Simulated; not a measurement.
Reaction (formal hydrolysis of a C–N bond): `C#CCNC#C` + H₂O → `C#CCO` + `C#CN`

Isolated molecules relaxed with PBE0-D4/def2-TZVP; ΔE leaves out vibrations. CBS: MP2 limit from def2 TZ/QZ plus the TZ coupled-cluster correction, frozen cores. This one scheme is used for every species. Functionals use def2-TZVPP. B3LYP here is the variant with VWN-RPA as its local correlation; programs differ in this. Each species was taken in one conformer, which may not be the lowest.

`C#CCNC#C`:

```xyz
11

C    -0.965    0.924   -2.087
C    -0.966    0.240   -1.101
C    -0.963   -0.558    0.120
N    -0.135   -0.016    1.193
C     1.196   -0.120    1.064
C     2.385   -0.269    0.970
H    -0.957    1.524   -2.966
H    -1.984   -0.655    0.498
H    -0.605   -1.568   -0.095
H    -0.444    0.891    1.515
H     3.438   -0.392    0.889
```

H₂O:

Z-matrix (Å, degrees):
```
O
H 1 0.960
H 1 0.960 2 105.1
```

`C#CCO`:

Cartesian coordinates in Å:
```
C 0.188 -1.841 0.282
C 0.046 -0.706 -0.081
C -0.097 0.688 -0.486
O -0.500 1.538 0.565
H 0.303 -2.851 0.598
H 0.847 1.025 -0.936
H -0.867 0.768 -1.257
H 0.079 1.379 1.316
```

`C#CN`:

Cartesian coordinates in Å:
```
C 0.417 -1.306 0.459
C 0.110 -0.192 0.126
N -0.195 1.076 -0.197
H 0.686 -2.292 0.749
H 0.138 1.377 -1.100
H -1.156 1.337 -0.038
```

| level | ΔE (kJ/mol) | difference from CCSD(T)/CBS |
| --- | --- | --- |
| PBE-D4 | 20.2 | -7.6 |
| r2SCAN-D4 | 19.0 | -8.8 |
| PBE0-D4 | 21.3 | -6.5 |
| B3LYP-D4 | 20.4 | -7.4 |
| ωB97X-V | 18.9 | -8.9 |
| ωB97M-V | 19.8 | -8.0 |
| B2PLYP | 19.6 | -8.2 |
| PBE | 15.7 | -12.1 |
| r2SCAN | 17.5 | -10.3 |
| PBE0 | 17.2 | -10.6 |
| B3LYP | 13.6 | -14.2 |
| HF/def2-TZVPP | 11.7 | -16.1 |
| MP2/def2-TZVPP | 31.3 | 3.5 |
| SCS-MP2/def2-TZVPP | 26.5 | -1.3 |
| CCSD/def2-TZVPP | 22.8 | -5.0 |
| CCSD(T)/def2-TZVPP | 24.6 | -3.2 |
| HF/def2-QZVPP | 12.3 | -15.5 |
| MP2/def2-QZVPP | 33.4 | 5.6 |
| SCS-MP2/def2-QZVPP | 28.5 | 0.7 |
| HF/CBS(def2) | 12.4 | -15.4 |
| MP2/CBS(def2) | 34.5 | 6.7 |
| CCSD/CBS(def2) | 26.0 | -1.8 |
| CCSD(T)/CBS | 27.8 | 0 |

Largest T1 diagnostic among the species: 0.013.

In def2-TZVPP, CCSD(T) changes the Hartree–Fock value by +12.9 kJ/mol (the triples alone add +1.8 kJ/mol) and MP2 changes it by +19.7 kJ/mol. The D4 term adds +6.9 kJ/mol with B3LYP and +4.1 kJ/mol with PBE0; it sums over pairs of atoms, weighted by their polarisabilities, and B3LYP, whose exchange is more repulsive, gets the larger term.

CCSD(T)/CBS has its own doubt, a few kJ/mol and more with outer-core shells, so smaller differences from it don't rank the levels.

Wall times of runs on species here (3 to 11 atoms): PBE-D4/def2-TZVPP single point (4 runs), 0.25 to 2.4 s each on 2 to 4 threads; B3LYP-D4/def2-TZVPP single point (4 runs), 0.25 to 4.4 s each on 2 to 4 threads; r2SCAN-D4/def2-TZVPP single point (4 runs), 0.45 to 4.6 s each on 2 to 4 threads; CCSD(T)/def2-QZVPP single point (3 runs), 1.4 s to 2.9 min each on 2 threads, plus one NVIDIA H100 GPU for one of the runs; CCSD(T)/def2-TZVPP single point (4 runs), 0.3 s to 2.9 min each on 2 to 4 threads; MP2/def2-QZVPP single point, 23 s on 4 threads. They ran on AMD EPYC 7R13 or Arm Neoverse V1 (where recorded). Some hosts and some GPUs were shared, and the program was a development build.
